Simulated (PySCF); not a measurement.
# Cost against result

Saddle point of C₂H₃Cl₂F, closed shell (C₂H₃Cl₂F (CC(F)(Cl)Cl) → C₂H₂Cl₂ (C=C(Cl)Cl) + HF; bonds formed: F1–H8; bonds broken: F1–C2, C5–H8), PBE0-D4/def2-TZVP structure:

```
8
angstrom
F -0.6602 -1.0049 1.3228
C -0.1811 -0.3633 -0.5118
Cl 0.7394 -1.6883 -1.0281
Cl -1.7391 -0.2520 -1.1667
C 0.4247 0.7431 0.1186
H 1.5077 0.7617 0.1051
H -0.0896 1.6903 0.0107
H -0.0019 0.1136 1.1493
```

Barriers are electronic and count from the start structure reached by relaxing down the imaginary mode.

PySCF 2.14 with density fitting (its default auxiliary sets; JK sets also for MP2 and CCSD(T)); basis: as named in each row; cores frozen in the correlated methods. B3LYP uses VWN-RPA correlation. Extrapolation: Hartree–Fock as exp(−7.88 √X), correlation as X^−2.97.

Times are rough, for one single point on 4 threads of a shared host (Intel Xeon).

The estimate by CCSD(T) at an estimated basis limit (MP2 extrapolated from triple and quadruple zeta, plus CCSD(T) − MP2 in triple zeta) is 3.012 eV.

```
   method       basis  time (s)  barrier (eV)  method less estimate
       HF      STO-3G         2         7.095                 4.082
 B3LYP-D4       6-31G        10         2.945                -0.068
      MP2  def2-QZVPP        13         2.963                -0.049
   PBE-D4    def2-SVP        14         2.701                -0.311
  PBE0-D4    def2-SVP        14         3.083                 0.071
    SPW92  def2-TZVPP        16         2.452                -0.561
  PBE0-D4  def2-TZVPP        25         2.881                -0.131
 B3LYP-D4  def2-TZVPP        26         2.782                -0.230
   PBE-D4  def2-TZVPP        28         2.480                -0.533
 BHLYP-D4  def2-TZVPP        29         3.206                 0.194
r2SCAN-D4  def2-TZVPP        49         2.719                -0.293
  CCSD(T)    def2-SVP       190         3.291                 0.279
  wB97M-V  def2-TZVPP       490         2.952                -0.060
  CCSD(T)  def2-TZVPP      1300         3.055                 0.043
```

All methods are single points on the PBE0-D4 structures.

The T1 diagnostic stays at or below 0.019.
